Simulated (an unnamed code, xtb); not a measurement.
System: formic acid, CH$_{2}$O$_{2}$, charge 0, multiplicity 1. SMILES: O=CO

Atoms: O1, C2, O3, H4, H5. Bonds: O1-C2, O1-H4, C2-O3, C2-H5.

Optimised bond lengths (Å) and angles (degrees) at several levels: GFN2-xTB with xtb; B3LYP-D3(BJ)/def2-TZVP with the unnamed code; wB97X-V/def2-TZVP with the unnamed code.

```
coordinate  GFN2-xTB  B3LYP-D3(BJ)/def2-TZVP  wB97X-V/def2-TZVP
----------  --------  ----------------------  -----------------
O1-C2            [?]                   1.344              1.342
O1-H4            [?]                   0.972              0.970
C2-O3            [?]                   1.197              1.197
C2-H5            [?]                   1.097              1.099
C2-O1-H4         [?]                   107.7              107.2
O1-C2-O3         [?]                   125.2              124.8
```

Question: Fill in the missing entries.

Answer: 
- O1-C2, GFN2-xTB: 1.322
- O1-H4, GFN2-xTB: 0.973
- C2-O3, GFN2-xTB: 1.193
- C2-H5, GFN2-xTB: 1.101
- C2-O1-H4, GFN2-xTB: 110.9
- O1-C2-O3, GFN2-xTB: 125.6
